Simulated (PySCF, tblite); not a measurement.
Complex of bromotrifluoromethane and methylamine

A gas-phase complex of bromotrifluoromethane and methylamine; neutral, singlet. The structure comes from a short search (6 tight-binding starts) and was relaxed by PBE0-D3(BJ)/def2-SVPD; another way of binding may lie lower. No frequency run checks that it is a minimum.

```csv
part,name,SMILES,atoms,charge,multiplicity
1,bromotrifluoromethane,FC(F)(F)Br,1–5,0,1
2,methylamine,CN,6–12,0,1
```

```xyz
12

F    -1.018    0.447   -0.301
C    -0.047   -0.448   -0.159
F    -0.292   -1.152    0.939
F    -0.091   -1.274   -1.199
Br    1.675    0.422   -0.048
C     4.551    2.001   -1.388
N     4.203    1.672   -0.018
H     4.486    1.097   -2.009
H     5.560    2.432   -1.515
H     3.822    2.718   -1.786
H     4.855    1.011    0.393
H     4.184    2.493    0.578
```
Atom numbers follow the order of the file, from 1.

```csv
contact,kind (by geometry),distance (Å),angle (°)
C2–Br5···N7,halogen bond,2.820,177
```

Interaction energies are complex less parts, with the parts frozen as they stand in it; counterpoise-corrected, in kcal/mol (PySCF).

Question: Give the interaction energy at each level run.

Answer: 
```csv
level,interaction,superposition error removed
wB97M-D3(BJ)/def2-SVPD,-4.62,-0.98
PBE0-D3(BJ)/def2-SVPD,-5.73,-0.98
```

Question: What holds them together? Decompose the wB97M-D3(BJ)/def2-SVPD energy: frozen parts, their antisymmetrised product, then relaxation.

Answer: electrostatic -11.7, Pauli repulsion +13.1, orbital relaxation -5.6, dispersion correction -1.4 kcal/mol, which sum to the value before the counterpoise correction; the Pauli term holds the exchange-correlation of the frozen density too. Of the attraction, 63 % is electrostatic, 30 % is orbital relaxation, 7 % is dispersion correction.

The parts were also relaxed and run alone, at the levels used for the complex: shieldings by PBE0/pcSseg-1; core levels by delta-SCF with SCAN, pcX-2 on the ionised atom and pcseg-1 elsewhere, spin-free X2C.

Values alone: C2–Br5 bond (Å): 1.928; shielding of Br5 (ppm): 1728.8; shielding of N7 (ppm): 247.7; shielding of C2 (ppm): 43.3; C2 1s core level (eV): 299.80; C6 1s core level (eV): 291.56; N7 1s core level (eV): 405.10.

Question: What does binding change?

Answer: 
```tsv
property	alone	in the complex	change
C2–Br5 bond (Å)	1.928	1.933	+0.005
shielding of Br5 (ppm)	1728.8	1740.1	+11.3
shielding of N7 (ppm)	247.7	234.7	-13.0
shielding of C2 (ppm)	43.3	43.7	+0.5
C2 1s core level (eV)	299.80	298.12	-1.67
C6 1s core level (eV)	291.56	291.85	+0.29
N7 1s core level (eV)	405.10	405.43	+0.33
```

The core-hole state of C2 is spin-contaminated (⟨S²⟩ 0.83 against 0.75 for a pure doublet), so that value and differences from it are less sure.

Shieldings and excitations lack spin-orbit coupling, which matters at and next to atoms heavier than Zn.

The 4 runs behind this took 2.5 min in all, one thread each of Arm Neoverse V2 on a shared host, launched as `OMP_NUM_THREADS=1 python cluster_run.py task.json out`.
